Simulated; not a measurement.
Born–Oppenheimer molecular dynamics of BClH3 (5 atoms, charge 0, multiplicity 2). It starts at the highest image of a converged band. Of that band: A vibrational analysis at the climbing image gives 2 clearly imaginary modes (934i, 215i cm⁻¹): a point of higher order. A lower path may pass nearby, or the ends, which weren't checked, may share the extra mode.

Theory: UKS B3LYP-D4/6-31G*.

```
ensemble                      : NVE (velocity Verlet)
time step                     : 0.5 fs
steps asked                   : 200
starting velocities drawn for : 300 K
seed                          : 11183
```

First frame:

```xyz
5
Properties=species:S:1:pos:R:3
B 0.001 -0.001 -0.035
H 0.012 -0.001 1.440
Cl 1.543 0.000 -0.831
H -1.017 0.001 -0.655
H 0.041 0.001 2.397
```

Question: How far do the bonds stretch over the last three quarters of this one trajectory? (Pairs bonded in most of those frames.)

Answer: 
| bond | mean (Å) | spread (Å) | shortest | longest |
| --- | --- | --- | --- | --- |
| B1–Cl3 | 1.734 | 0.013 | 1.71 | 1.76 |
| B1–H4 | 1.200 | 0.045 | 1.13 | 1.26 |
| H2–H5 | 0.749 | 0.039 | 0.69 | 0.81 |

Mean temperature of the second half: 879 K. The conserved energy stayed within 0.36 meV per atom of its start (net change -0.26 meV per atom), so the integration is sound. The kinetic energy rose, since the run started high on the potential surface and went downhill. It ends in pieces (BClH + H2), so much of that is their flight and rotation, not heat. A run of 0.1 ps of so small a system gives no equilibrium averages.

The run took 2.1 min on 1 thread of Intel(R) Xeon(R) 6975P-C (Granite Rapids) (shared host), peak memory 0.12 GiB.
